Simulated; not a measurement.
`FC#CS`. Total charge 0; spin multiplicity 1.

Cartesian coordinates in Å:
```
F 2.093 -0.581 1.177
C 1.050 -0.350 0.487
C 0.062 -0.123 -0.151
S -1.269 0.100 -1.156
H -1.935 0.954 -0.357
```

List the harmonic frequencies (cm⁻¹, unscaled) at PBE0-D4/def2-TZVP. (An estimate is asked.)

Computed: 193, 224, 343, 438, 588, 977, 1242, 2415, 2679.

Is this a minimum?

Yes, all 9 modes are real.

Give the ideal-gas thermochemistry at 298.15 K and 1 bar (rigid rotor, harmonic oscillator; point group Cs, symmetry number 1).

Zero-point energy 54.4 kJ/mol; H(298) − E = 69.5 kJ/mol; entropy 287.2 J/(mol·K), of which translation 162.9, rotation 96.0, vibration 28.3; G(298) − E = -16.1 kJ/mol.

Rotational constants (cm⁻¹)?

9.635, 0.07432, 0.07375.

Wall-clock times of runs on this molecule (5 atoms): PBE0-D4/def2-TZVP relaxation, 11 s; PBE0-D4/def2-TZVP vibrational analysis, 33 s. They ran on 2 threads of Arm Neoverse V2. The hosts were shared, and the program was a development build.
